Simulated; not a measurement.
Input:

Input:
```yaml
crystal:
  periodic: [false, false, false]
  atoms:
    - {symbol: N, position_ang: [0.02886435, -0.00037389, -0.29193735]}
    - {symbol: O, position_ang: [1.07323206, 0.29712352, 0.17149992]}
    - {symbol: O, position_ang: [-1.05103204, -0.28370503, 0.09225171]}
basis:
  gaussian:
    orbitals: def2-TZVP
hamiltonian:
  xc: b3lyp
  dispersion: d3bj
magnetization: {spin_polarized: true, initial_magnetization: 1}
relax: {f_tol: 0.002, max_steps: 150}
```

Q: What final total energy does it print?

A: -205.16865 Eh (B3LYP-D3(BJ)/def2-TZVP). The basis has 93 functions.

It need not be the lowest isomer of its formula.
